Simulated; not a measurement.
Isolated molecules relaxed with PBE0-D4/def2-TZVP; ΔE leaves out vibrations. CCSD(T)/CBS adds triple-zeta CCSD(T) − MP2 to the extrapolated MP2 energy (def2 sets, frozen cores). This one scheme is used for every species. Functionals use def2-TZVPP. One conformer a species, not always the lowest.

Reaction (formal exchange of groups at a C–N bond): `C=C=C(N)OC` + CH₄ → `C=C=C(C)OC` + NH₃

| level | ΔE (kcal/mol) |
| --- | --- |
| PBE-D4 | 3.3 |
| PBE0-D4 | 3.0 |
| ωB97X-V | 2.4 |
| B2PLYP | 2.5 |
| PBE | 3.4 |
| HF/def2-TZVPP | 2.0 |
| MP2/def2-TZVPP | 1.7 |
| CCSD/def2-TZVPP | 0.9 |

Question: What does CCSD(T)/CBS give? (Estimate.)

Answer: The calculation gave: +0.7 kcal/mol. The listed levels differ from it by 2.6, 2.3, 1.7, 1.8, 2.7, 1.3, 1.0, 0.2 kcal/mol.

Largest T1 diagnostic among the species: 0.012.

CCSD(T)/CBS has its own doubt, a few kJ/mol and more with outer-core shells, so smaller differences from it don't rank the levels.

Wall times of runs on species here: CCSD(T)/def2-TZVPP single point (4 runs), 0.55 s to 9.2 min each. They ran on 2 to 4 threads of various AMD EPYC, Arm Neoverse and Intel Xeon processors (where recorded). Some shared hosts; development build.
